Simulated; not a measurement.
Input file for the program: R-B2PLYP/def2-TZVPPD on CH2O2 (SMILES O=CO). Files ending in .json are basis or fitting sets from the Basis Set Exchange.

Input:
```yaml
crystal:
  periodic: [false, false, false]
  atoms:
    - {symbol: O, position_ang: [1.12178895, -0.67055035, 3.58050977]}
    - {symbol: C, position_ang: [0.30283116, 0.05750317, 4.06433747]}
    - {symbol: O, position_ang: [-0.61750421, 0.75422688, 3.38031927]}
    - {symbol: H, position_ang: [0.19275095, 0.25478143, 5.13838101]}
    - {symbol: H, position_ang: [-0.49924853, 0.56296253, 2.43373375]}
basis:
  gaussian:
    orbitals: def2-TZVPPD.json
hamiltonian:
  xc: {name: B2PLYP}
magnetization: {spin_polarized: false}
correlation: {electrons: outside_noble_gas}
scf: {lower_state_search: off}
```

Program output:

```
WARN dft: RAYON_NUM_THREADS=1 ignored (pool sized by the plan → 1); use --threads N
Functional definition: B2PLYP
these checks for a lower state are left out or cut short: stability, starts, cluster_reference, orbital_swaps, neighbouring_geometries, increment
integrals: 0.15 GiB planned
910 factors; integrals over basis functions are off by at most 9.2e-4 eV
mean field: 0.53 GiB planned
mean field evaluation 1: about -5153.2799 eV, gradient 4.8e1 eV
mean field evaluation 2: about -5153.2804 eV, gradient 4.8e1 eV
mean field evaluation 4: about -5156.9015 eV, gradient 7.2e0 eV
mean field evaluation 8: about -5156.9937 eV, gradient 1.5e-1 eV
mean field evaluation 16: about -5156.9938 eV, gradient 6.5e-6 eV
mean field -5156.99376937 eV, -189.5160254884 hartree, gradient 6.5e-6 eV, S^2 0.000000; 0 other end points of the search recorded, 0 dependent functions left out
3 core orbitals not correlated
reference -5156.99391375 eV, -189.5160307944 hartree; 9, 9 occupied and 139, 139 virtual orbitals, 910 factors
second order -20.84843790 eV of doubles, -0.00000000 eV of singles
Total energy: -5162.62299198 eV, -189.7228956039 hartree
Checks for a lower state left out: stability, starts, cluster_reference, orbital_swaps, neighbouring_geometries, increment
```

The run converged.

Cost: very roughly 3 core-seconds.
